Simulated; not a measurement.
Stretching the N1–H2 bond in NH (multiplicity 3 held). Energies count from the point at 1.042 Å.


Unrestricted levels (U-) break spin symmetry where that is lower. Active spaces are followed from rest. Levels need not reach the same state.

Frozen-core correlation.

Run with an electronic-structure code (Gaussian orbitals). Each number belongs to the level named beside it.

U-PBE/cc-pVTZ gives 366.3 kJ/mol for the energy at R = 4.168 Å.

### Question
Predict the shift from PBE, with its sign, for: U-r2SCAN/cc-pVTZ, U-B3LYP/cc-pVTZ, U-wB97X-V/cc-pVTZ, U-MP2/cc-pVTZ, U-CCSD(T)/cc-pVTZ, SC-NEVPT2 on CASSCF(6,5)/cc-pVTZ, FIC-MRCISD+Q on CASSCF(6,5)/cc-pVTZ.

### Answer
U-r2SCAN/cc-pVTZ -16.7; U-B3LYP/cc-pVTZ -1.9; U-wB97X-V/cc-pVTZ -13.9; U-MP2/cc-pVTZ -47.5; U-CCSD(T)/cc-pVTZ -35.2; SC-NEVPT2 on CASSCF(6,5)/cc-pVTZ -44.0; FIC-MRCISD+Q on CASSCF(6,5)/cc-pVTZ -37.0 kJ/mol. 0 of 7 lie above PBE; the widest gap is to U-MP2/cc-pVTZ.

Doubts at one or more of the structures used: a spin-contaminated determinant (U-PBE/cc-pVTZ, U-r2SCAN/cc-pVTZ, U-B3LYP/cc-pVTZ, U-wB97X-V/cc-pVTZ, U-MP2/cc-pVTZ, U-CCSD(T)/cc-pVTZ).

The program is a quantum-chemistry and plane-wave code.
